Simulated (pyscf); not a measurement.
`[SiH3][PH2]` + `[SiH4]` → `[SiH3][PH2]` + `[SiH4]` (four-centre exchange; singlet surface; H–Si, H–Si broken, H–Si, H–Si formed). Structures and frequencies: ωB97X-D3(BJ)/def2-SVP in PySCF. MP2 and CC: frozen core, UHF for open shells. ΔMP2 is the change of the MP2 total energy from the triple- to the quadruple-zeta basis. Energies in eV from the separated reactants.

```csv
level,barrier,reaction energy
r²SCAN/def2-TZVP,2.06,0.00
B3LYP-D3(BJ)/def2-TZVP,2.19,0.00
M06-2X/def2-TZVP,2.20,0.00
ωB97M-D3(BJ)/def2-TZVP,2.20,0.00
HF/def2-TZVP,2.96,0.00
CCSD/def2-TZVPP,2.37,0.00
CCSD(T)/def2-TZVPP + ΔMP2(QZVPP),?,0.00
```

**Question.** Fill in the missing entries.

**Answer.** 
- CCSD(T)/def2-TZVPP + ΔMP2(QZVPP), barrier: 2.24

Of the functionals in the table, M06-2X is closest to CCSD(T)/def2-TZVPP + ΔMP2(QZVPP) in the barrier (0.04 eV apart) and r²SCAN least close (0.18 eV); that level has limits of its own. At the saddle there is also a short Si–Si contact that neither side keeps. One saddle was located; it need not be the lowest between these sides. The CCSD(T) − MP2 part came from the unnamed code, without density fitting, on the same reference.
